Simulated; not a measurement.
Breaking the N1–H2 bond in NH (multiplicity 3 held). Energies count from the point at 1.042 Å.


Restricted levels (R-, RO-) in cc, def2 and unpolarised 6-31G sets keep to the state of the molecule at rest. U- levels take the lowest unrestricted solution at each point, which mixes spins at long bonds. Active spaces are followed from rest. Curves can end on different states.

Correlated levels freeze the cores.

Run with Gaussian orbitals.

Energies in eV.

| R (Å) | U-HF/cc-pVTZ | RO-PBE/cc-pVTZ | RO-r2SCAN/cc-pVTZ | RO-wB97X-V/cc-pVTZ | FIC-MRCISD+Q on CASSCF(6,5)/cc-pVTZ |
|---|---|---|---|---|---|
| 0.834 | 1.14 | 1.36 | 1.28 | 1.29 | 1.27 |
| 0.938 | 0.17 | 0.28 | 0.25 | 0.25 | 0.24 |
| 1.042 | 0.00 | 0.00 | 0.00 | 0.00 | 0.00 |
| 1.146 | 0.25 | 0.13 | 0.16 | 0.17 | 0.17 |
| 1.250 | 0.69 | 0.46 | 0.53 | 0.56 | 0.53 |
| 1.407 | 1.41 | 1.12 | 1.23 | 1.31 | 1.19 |
| 1.563 | 1.87 | 1.82 | 1.97 | 2.10 | 1.83 |
| 1.823 | 2.14 | 2.88 | 3.09 | 3.33 | 2.63 |
| 2.084 | 2.20 | 3.74 | 4.00 | 4.39 | 3.08 |
| 2.396 | 2.20 | 4.52 | 4.83 | 5.41 | 3.29 |
| 2.813 | 2.20 | 5.22 | 5.58 | 6.43 | 3.38 |
| 3.334 | 2.19 | 5.71 | 6.12 | 7.32 | 3.41 |
| 4.168 | 2.19 | 6.06 | 6.49 | 8.16 | 3.41 |

Doubts at one or more of the structures used: a spin-contaminated determinant (U-HF/cc-pVTZ); a restricted determinant that unrestricted orbitals would lower (RO-PBE/cc-pVTZ, RO-r2SCAN/cc-pVTZ, RO-wB97X-V/cc-pVTZ).
